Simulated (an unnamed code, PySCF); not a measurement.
Species: 3-fluoro-4-methyl-2H-oxete, C4H5FO (charge 0, singlet). 
Coordinates optimised at B3LYP-D3(BJ)/def2-TZVP (unnamed code):
```xyz
11

C     -2.0464    -0.1864    -0.1412
C     -0.5756    -0.1932    -0.1377
C      0.4857     0.4624     0.3244
F      0.6972     1.5424     1.0767
C      1.4049    -0.5106    -0.3471
O      0.1772    -1.1784    -0.8186
H     -2.4170     0.6557     0.4423
H     -2.4295    -0.1035    -1.1613
H     -2.4377    -1.1118     0.2884
H      1.9942    -0.1499    -1.1898
H      1.9858    -1.1782     0.2888
```


Property: enthalpy of formation at 298 K (from the atomisation energy, B3LYP-D3(BJ)/def2-TZVP harmonic zero-point and thermal terms from PySCF, and the atoms' enthalpies of formation in the G2/97 table; no spin-orbit terms, and no core term in the frozen-core levels), in kJ/mol. Cores are frozen in the correlated levels unless marked. Open shells are spin-unrestricted. Spin-orbit coupling is left out. No relativistic terms. The coupled-cluster limit lacks core correlation, which all-electron functionals hold. Basis-set limits of correlation are two-point, X^-3; Hartree-Fock from the larger set. [CCSD(T)-MP2]/basis is that difference in the basis named.

```
level          program  enthalpy of formation at 298 K (kJ/mol)
-------------  -------  ---------------------------------------
HF/def2-TZVPD    PySCF                                   1213.0
```

Q: Estimate the value at RI-MP2/CBS(cc-pVTZ,cc-pVQZ)+[CCSD(T)-MP2]/cc-pVTZ as computed with the unnamed code.

A: -159.9 kJ/mol, so HF/def2-TZVPD differs from it by 1372.9 kJ/mol.
